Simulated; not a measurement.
The input, for the program:

```yaml
crystal:
  periodic: [false, false, false]
  atoms:
    - {symbol: Ga, position_ang: [0.000000, 0.035624, -0.043094]}
    - {symbol: H, position_ang: [0.000000, -2.039716, -0.726606]}
    - {symbol: H, position_ang: [0.405418, -0.212260, 1.853782]}
    - {symbol: H, position_ang: [-0.405418, -0.212260, 1.853782]}
basis:
  gaussian: {orbitals: def2-SVPD}
magnetization: {spin_polarized: false, initial_magnetization: 2}
correlation: {method: ccsd, electrons: valence}
scf: {omitted_lower_state_checks: [cluster_reference]}
```

```sh
$ dft run in.yaml --threads 1 --pin off --events-out ev --progress --plain --max-ram 2393MiB
```

Output:

```
these checks for a lower state are left out or cut short: cluster_reference
600 factors; integrals over basis functions are off by at most 5.9e-4 eV
mean field evaluation 1: about -52369.7923 eV, gradient 7.5e0 eV
mean field evaluation 2: about -52369.7930 eV, gradient 7.5e0 eV
mean field evaluation 4: about -52370.3570 eV, gradient 1.7e0 eV
mean field evaluation 8: about -52370.3756 eV, gradient 2.4e-1 eV
mean field evaluation 16: about -52370.4150 eV, gradient 2.7e-1 eV
mean field -52370.41622940 eV, -1924.5772984873 hartree, gradient 3.8e-6 eV, S^2 2.000000; 0 other end points of the search recorded, 0 dependent functions left out
9 core orbitals not correlated: weight in the atoms' cores, before any rotation towards them, 1.000 or more for the frozen orbitals, at most 0.000 for the correlated occupied ones
reference -52370.41622940 eV, -1924.5772984873 hartree; 9, 7 occupied and 44, 46 virtual orbitals, 600 factors
second order -6.01471568 eV of doubles, -0.13069707 eV of singles
cycle   1  -6.06792960 eV  change    8.2e-2 eV  update   9.3e-2
cycle   2  -6.41997993 eV  change   -3.5e-1 eV  update   4.4e-2
cycle   3  -6.49859538 eV  change   -7.9e-2 eV  update   3.1e-2
cycle   4  -6.52754896 eV  change   -2.9e-2 eV  update   2.0e-2
cycle   5  -6.55691050 eV  change   -2.9e-2 eV  update   9.5e-3
cycle   6  -6.55858115 eV  change   -1.7e-3 eV  update   3.7e-3
cycle   7  -6.55823035 eV  change    3.5e-4 eV  update   1.1e-3
cycle   8  -6.55956753 eV  change   -1.3e-3 eV  update   5.0e-4
cycle   9  -6.55961157 eV  change   -4.4e-5 eV  update   2.4e-4
cycle  10  -6.55955878 eV  change    5.3e-5 eV  update   9.2e-5
cycle  11  -6.55964139 eV  change   -8.3e-5 eV  update   3.5e-5
cycle  12  -6.55963519 eV  change    6.2e-6 eV  update   1.6e-5
Total energy: -52376.97586459 eV, -1924.8183606342 hartree
Checks for a lower state left out: cluster_reference
```

Ran on 1 thread of Arm Neoverse V2, shared host: 1.6 s wall, 0.17 GiB peak host memory.
